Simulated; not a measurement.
One start relaxed at several levels (unnamed code in def2-TZVP; correlated levels with the program's default frozen cores; the program runs unrestricted): OS, multiplicity 3.

```xyz
2

S      0.6701    -0.0024    -0.0061
O     -0.6701     0.0024     0.0061
```
Charge 0, spin multiplicity 3.

CCSD(T) started from a stationary point reached with PBE0/def2-TZVP. Bonds are judged by distance (1.2 times the sum of covalent radii, 1.32 for bridging hydrogen, 1.5 where pieces are held stiffly; atoms across a flat four-ring of two O, N, S or halogen bridges, and doubly bridged s-block atoms, are not joined).

The multiplicity alone is fixed; the levels may sit in different spatial states.

| level | first stationary point | lowering from it (kcal/mol) | final structure | point group | O–S bonds (Å) | lowest mode (cm⁻¹) | rough cost (core-s, shared machine) |
|---|---|---|---|---|---|---|---|
| PBE | minimum | 0.0 | same bonds | C∞v | 1.505 | 1110 | 20 |
| r2SCAN | minimum | 0.0 | same bonds | C∞v | 1.490 | 1158 | 30 |
| B3LYP (VWN5) | minimum | 0.0 | same bonds | C∞v | 1.490 | 1156 | 30 |
| PBE0 | minimum | 0.0 | same bonds | C∞v | 1.480 | 1202 | 30 |
| CCSD(T) | minimum | 0.0 | same bonds | C∞v | (withheld) | (withheld) | 300 (from a pre-relaxed start) |

**Question.** Estimate the withheld CCSD(T) entries.

**Answer.** 
- CCSD(T), O–S bonds (Å): 1.492
- CCSD(T), lowest mode (cm⁻¹): 1149

No other multiplicity that converged ends lower.
PBE: At the end point <S²> = 2.00.
r2SCAN, B3LYP (VWN5), PBE0: At the end point <S²> = 2.01.
CCSD(T): At the end point <S²> of the reference = 2.06.
